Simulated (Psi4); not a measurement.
# C5H10 (SMILES C=CCCC) at SVWN5/6-31G(d) (spherical functions)

What is the vertical singlet–triplet gap of C5H10 at SVWN5/6-31G* (spherical functions)? Input form: a Python script.

The calculation is run with Psi4 1.11.

3 further runs of the same task are left out: 3 set aside as unsound or not needed.

## (1) The system as given

C5H10 has 15 atoms, charge 0, and is taken as a singlet. SMILES: `C=CCCC`. Geometry: relaxed at PBE0-D4/def2-TZVP. This is one conformer, not always the lowest.

Bond lengths: C1–C2 1.326 Å, C2–C3 1.492 Å, C3–C4 1.529 Å, C4–C5 1.519 Å, C1–H6 1.084 Å, C1–H7 1.086 Å, C2–H8 1.090 Å, C3–H9 1.097 Å, C3–H10 1.095 Å, C4–H11 1.095 Å, C4–H12 1.096 Å, C5–H13 1.094 Å, C5–H14 1.092 Å, C5–H15 1.092 Å. Some angles: C1–C2–C3 125.5°, C2–C3–C4 113.0°, C3–C4–C5 113.2°, C1–C2–H8 118.8°, C3–C2–H8 115.7°, C2–C1–H6 121.7°, C2–C1–H7 121.3°, C2–C3–H9 108.9°, C2–C3–H10 109.6°, C4–C3–H9 108.6°.

## (2) Energy and gradient at SVWN5/6-31G(d) (spherical functions)

File c5h10.xyz:

```xyz
15
C5H10
C     -0.465800     1.494900     1.641300
C     -0.106700     0.249500     1.363600
C      0.933300    -0.151100     0.371600
C      0.382800    -1.036500    -0.747200
C     -0.616700    -0.321100    -1.638900
H     -1.232300     1.716600     2.374900
H      0.000400     2.340800     1.144800
H     -0.605200    -0.569000     1.882700
H      1.728400    -0.698400     0.892300
H      1.394800     0.744600    -0.058300
H      1.219900    -1.402800    -1.349900
H     -0.084500    -1.923400    -0.303900
H     -0.157700     0.545800    -2.123100
H     -1.472200     0.041100    -1.064100
H     -0.992400    -0.981000    -2.424100
```

File calc.py:

```python
import psi4

psi4.set_memory('1600 MB')
psi4.set_num_threads(1)
psi4.set_output_file('run.log', False)

with open('c5h10.xyz') as f:
    atoms = ''.join(f.readlines()[2:])
mol = psi4.geometry('0 1\n' + atoms + 'symmetry c1\nno_reorient\nno_com')

psi4.set_options({
    'basis': '6-31G*',
    'reference': 'rks',
    'puream': True,
    'e_convergence': 1e-09,
    'd_convergence': 1e-08,
    'scf_type': 'pk',
    'dft_radial_points': 99,
    'dft_spherical_points': 590,
})

result, w = psi4.gradient("scf", dft_functional={"name": "SVWN5", "x_functionals": {"LDA_X": {}}, "c_functionals": {"LDA_C_VWN": {}}}, return_wfn=True)
psi4.oeprop(w, "MAYER_INDICES", "WIBERG_LOWDIN_INDICES", "QUADRUPOLE", title="SCF")
print('gradient / Eh bohr^-1')
print(result.np.round(6))
print(f'energy = {w.energy():.10f} Eh')
for k, v in sorted(psi4.core.scalar_variables().items()):
    print(f'{k:45s} {v:18.10f}')
```

Started as:

```
$ python calc.py
```

run.log:

```text
[...]
  Running in c1 symmetry.
[...]
  Nuclear repulsion =  174.111530566750531
[...]
  Multiplicity = 1
[...]
  Nalpha       = 20
  Nbeta        = 20
[...]
    Number of basis functions: 90
[...]
   @RKS iter   1:  -193.96089938652364    6.26570e-02   1.21560e-02 ADIIS/DIIS
[...]
   @RKS iter  12:  -194.63492276895212   -4.26326e-12   8.59667e-09 DIIS
[...]
    Orbital Energies [Eh]
    ---------------------
    Doubly Occupied:
       1A     -9.772012     2A     -9.767181     3A     -9.766622
       4A     -9.758352     5A     -9.750905     6A     -0.725439
       7A     -0.669153     8A     -0.603474     9A     -0.524796
      10A     -0.487961    11A     -0.409940    12A     -0.402912
      13A     -0.390315    14A     -0.352182    15A     -0.336553
      16A     -0.302242    17A     -0.301351    18A     -0.284873
      19A     -0.276022    20A     -0.221391
[...]
  @RKS Final Energy:  -194.63492276895212
   => Energetics <=
    Nuclear Repulsion Energy =            174.1115305667505311
    One-Electron Energy =                -607.4694187461645924
    Two-Electron Energy =                 267.6696488993038656
    DFT Exchange-Correlation Energy =     -28.9466834888418951
    Empirical Dispersion Energy =           0.0000000000000000
    VV10 Nonlocal Energy =                  0.0000000000000000
    Total Energy =                       -194.6349227689521229
[...]
  -Total Gradient:
     Atom            X                  Y                   Z
    ------   -----------------  -----------------  -----------------
       1        0.000817615624    -0.001623032225     0.000011878460
       2       -0.007902217569     0.004356305659     0.008630643647
       3        0.011912767252     0.003208759898    -0.000325431533
       4        0.003225846059    -0.011130428784    -0.001015776953
       5       -0.007108377597     0.005478530361    -0.006408057171
       6        0.006408915665    -0.002319237478    -0.006132982062
       7       -0.004024544645    -0.007060627045     0.004192481358
       8        0.003962035585     0.007478462931    -0.003930276155
       9       -0.006558092621     0.004355155860    -0.003774172801
      10       -0.003574930070    -0.007486256339     0.003647591314
      11       -0.006470887898     0.003006070798     0.004575087906
      12        0.003646367859     0.006874478937    -0.003606769064
[...]
 Multipole Moments:
 ------------------------------------------------------------------------------------
     Multipole            Electronic (a.u.)      Nuclear  (a.u.)        Total (a.u.)
 ------------------------------------------------------------------------------------
 L = 1.  Multiply by 2.5417464519 to convert [e a0] to [Debye]
 Dipole X            :         -0.9977615            1.0593805            0.0616190
 Dipole Y            :         -2.4435930            2.3215285           -0.1220644
 Dipole Z            :         -9.3358458            9.2855473           -0.0502985
 Magnitude           :                                                    0.1456934
 L = 2.  Multiply by 1.3450342976 to convert [e a0^2] to [Debye ang]
 Quadrupole XX       :       -100.4793585           75.8765897          -24.6027688
 Quadrupole XY       :         32.2745122          -32.2706659            0.0038463
[...]
```

On the terminal:

```text
gradient / Eh bohr^-1
[[ 8.1800e-04 -1.6230e-03  1.2000e-05]
 [-7.9020e-03  4.3560e-03  8.6310e-03]
 [ 1.1913e-02  3.2090e-03 -3.2500e-04]
 [ 3.2260e-03 -1.1130e-02 -1.0160e-03]
 [-7.1080e-03  5.4790e-03 -6.4080e-03]
 [ 6.4090e-03 -2.3190e-03 -6.1330e-03]
 [-4.0250e-03 -7.0610e-03  4.1920e-03]
 [ 3.9620e-03  7.4780e-03 -3.9300e-03]
 [-6.5580e-03  4.3550e-03 -3.7740e-03]
 [-3.5750e-03 -7.4860e-03  3.6480e-03]
 [-6.4710e-03  3.0060e-03  4.5750e-03]
 [ 3.6460e-03  6.8740e-03 -3.6070e-03]
 [-3.5570e-03 -6.7340e-03  3.4770e-03]
 [ 6.3330e-03 -3.2460e-03 -5.3700e-03]
 [ 2.8900e-03  4.8410e-03  6.0280e-03]]
energy = -194.6349227690 Eh
CURRENT ENERGY                                   -194.6349227690
CURRENT REFERENCE ENERGY                         -194.6349227690
DD SOLVATION ENERGY                                 0.0000000000
DFT FUNCTIONAL TOTAL ENERGY                      -194.6349227690
DFT TOTAL ENERGY                                 -194.6349227690
DFT VV10 ENERGY                                     0.0000000000
DFT XC ENERGY                                     -28.9466834888
GRID ELECTRONS ALPHA                               20.0000063798
GRID ELECTRONS BETA                                20.0000063798
GRID ELECTRONS TOTAL                               40.0000127596
NUCLEAR REPULSION ENERGY                          174.1115305668
ONE-ELECTRON ENERGY                              -607.4694187462
PCM POLARIZATION ENERGY                             0.0000000000
PE ENERGY                                           0.0000000000
SCF ITERATION ENERGY                             -194.6349227690
SCF ITERATIONS                                     12.0000000000
SCF TOTAL ENERGY                                 -194.6349227690
TWO-ELECTRON ENERGY                               267.6696488993
XC GRID RADIAL POINTS                              99.0000000000
XC GRID SPHERICAL POINTS                          590.0000000000
XC GRID TOTAL POINTS                           813575.0000000000
```

Run time: 26 s. Hardware: 1 thread of Intel Xeon Platinum 8375C at 2.90GHz (Ice Lake), shared host; peak memory 0.85 GiB.

## (3) The triplet: the energy at USVWN5/6-31G(d) (spherical functions)

File job.py:

```python
import psi4

psi4.set_memory(1600000000)
psi4.set_num_threads(1)
psi4.core.set_output_file('output.dat', False)

molecule = psi4.geometry("""
0 3
C     -0.465800     1.494900     1.641300
C     -0.106700     0.249500     1.363600
C      0.933300    -0.151100     0.371600
C      0.382800    -1.036500    -0.747200
C     -0.616700    -0.321100    -1.638900
H     -1.232300     1.716600     2.374900
H      0.000400     2.340800     1.144800
H     -0.605200    -0.569000     1.882700
H      1.728400    -0.698400     0.892300
H      1.394800     0.744600    -0.058300
H      1.219900    -1.402800    -1.349900
H     -0.084500    -1.923400    -0.303900
H     -0.157700     0.545800    -2.123100
H     -1.472200     0.041100    -1.064100
H     -0.992400    -0.981000    -2.424100
units angstrom
symmetry c1
""")

options = {'basis': '6-31G*', 'reference': 'uks', 'puream': True, 'e_convergence': 1e-09, 'd_convergence': 1e-08, 'scf_type': 'pk', 'dft_radial_points': 99, 'dft_spherical_points': 590, 'maxiter': 200}
psi4.set_options(options)

e_tot, wfn = psi4.energy("scf", dft_functional={"name": "SVWN5", "x_functionals": {"LDA_X": {}}, "c_functionals": {"LDA_C_VWN": {}}}, molecule=molecule, return_wfn=True)
psi4.oeprop(wfn, "WIBERG_LOWDIN_INDICES", "MAYER_INDICES", "MULLIKEN_CHARGES", title="SCF")
print(f'total energy {e_tot:.8f} hartree = {e_tot * 27.211386:.5f} eV')
for k, v in sorted(psi4.core.scalar_variables().items()):
    print(f'{k:45s} {v:18.10f}')
```

Started as:

```
$ python job.py
```

output.dat:

```text
[...]
  Running in c1 symmetry.
[...]
  Nuclear repulsion =  174.111530566750531
[...]
  Multiplicity = 3
[...]
  Nalpha       = 21
  Nbeta        = 19
[...]
    Number of basis functions: 90
[...]
   @UKS iter   1:  -193.78775572559874    2.35801e-01   1.20681e-02 DIIS/ADIIS
[...]
   @UKS iter  14:  -194.45550559377676   -3.12639e-12   2.41183e-09 DIIS
[...]
   @S^2 Observed:                2.003914569E+00
[...]
    Orbital Energies [Eh]
    ---------------------
    Alpha Occupied:
       1A     -9.770430     2A     -9.768566     3A     -9.767739
       4A     -9.766043     5A     -9.753648     6A     -0.737568
       7A     -0.685881     8A     -0.611341     9A     -0.528743
      10A     -0.493648    11A     -0.420034    12A     -0.408562
      13A     -0.396529    14A     -0.358887    15A     -0.342245
      16A     -0.309580    17A     -0.305296    18A     -0.288494
      19A     -0.278085    20A     -0.258652    21A     -0.045114
    Alpha Virtual:
      22A      0.071340    23A      0.087620    24A      0.099051
      25A      0.116792    26A      0.127969    27A      0.138475
[...]
  @UKS Final Energy:  -194.45550559377676
   => Energetics <=
    Nuclear Repulsion Energy =            174.1115305667505311
    One-Electron Energy =                -607.1818628006953986
    Two-Electron Energy =                 267.6019439298931957
    DFT Exchange-Correlation Energy =     -28.9871172897250666
    Empirical Dispersion Energy =           0.0000000000000000
    VV10 Nonlocal Energy =                  0.0000000000000000
    Total Energy =                       -194.4555055937767634
[...]
 Multipole Moments:
 ------------------------------------------------------------------------------------
     Multipole            Electronic (a.u.)      Nuclear  (a.u.)        Total (a.u.)
 ------------------------------------------------------------------------------------
 L = 1.  Multiply by 2.5417464519 to convert [e a0] to [Debye]
 Dipole X            :          0.4210605           -0.3648838            0.0561768
 Dipole Y            :          0.4191153           -0.5274200           -0.1083047
 Dipole Z            :          2.3390196           -2.4155692           -0.0765496
 Magnitude           :                                                    0.1440332
[...]
  Mulliken Charges: (a.u.)
   Center  Symbol    Alpha    Beta     Spin     Total
       1     C     3.72731  2.64669  1.08062 -0.37400
       2     C     3.52449  2.55753  0.96697 -0.08202
       3     C     3.15934  3.19887 -0.03953 -0.35822
       4     C     3.17382  3.12133  0.05249 -0.29516
       5     C     3.26725  3.25811  0.00914 -0.52536
       6     H     0.39433  0.44334 -0.04900  0.16233
       7     H     0.39717  0.44565 -0.04848  0.15718
       8     H     0.40786  0.45369 -0.04583  0.13844
       9     H     0.43922  0.38105  0.05817  0.17973
      10     H     0.42015  0.42212 -0.00197  0.15773
      11     H     0.43171  0.41599  0.01572  0.15230
[...]
```

On the terminal:

```text
total energy -194.45550559 hartree = -5291.40382 eV
CURRENT ENERGY                                   -194.4555055938
CURRENT REFERENCE ENERGY                         -194.4555055938
DD SOLVATION ENERGY                                 0.0000000000
DFT FUNCTIONAL TOTAL ENERGY                      -194.4555055938
DFT TOTAL ENERGY                                 -194.4555055938
DFT VV10 ENERGY                                     0.0000000000
DFT XC ENERGY                                     -28.9871172897
GRID ELECTRONS ALPHA                               21.0000082846
GRID ELECTRONS BETA                                19.0000053790
GRID ELECTRONS TOTAL                               40.0000136636
NUCLEAR REPULSION ENERGY                          174.1115305668
ONE-ELECTRON ENERGY                              -607.1818628007
PCM POLARIZATION ENERGY                             0.0000000000
PE ENERGY                                           0.0000000000
SCF ITERATION ENERGY                             -194.4555055938
SCF ITERATIONS                                     14.0000000000
SCF TOTAL ENERGY                                 -194.4555055938
TWO-ELECTRON ENERGY                               267.6019439299
XC GRID RADIAL POINTS                              99.0000000000
XC GRID SPHERICAL POINTS                          590.0000000000
XC GRID TOTAL POINTS                           813575.0000000000
```

Wall time 37 s (1 thread of Intel Xeon Platinum 8375C at 2.90GHz (Ice Lake), shared host); peak memory 0.85 GiB.

## (4) What came out

At SVWN5/6-31G* (spherical functions):

| quantity | value |
| --- | --- |
| singlet: total energy | -194.63492 Eh |
| singlet: dipole moment | 0.37 D |
| singlet: HOMO energy | -6.02 eV |
| singlet: LUMO energy | -0.32 eV |
| singlet: HOMO–LUMO gap | 5.71 eV |
| singlet: largest force on an atom | 0.642 eV/Å |
| triplet: total energy | -194.45551 Eh |
| triplet: dipole moment | 0.37 D |
| triplet: HOMO energy (highest over α and β) | -1.23 eV |
| triplet: ⟨S²⟩ | 2.004 |
| vertical energy of the triplet above the singlet | 4.882 eV |

At this shape the triplet lies 4.88 eV (471 kJ/mol) above the singlet. The largest force (singlet) is 0.64 eV/Å: the shape isn't a stationary point for this species at this level. Mulliken charges (triplet) run from -0.53 on C5 to +0.18 on H14.
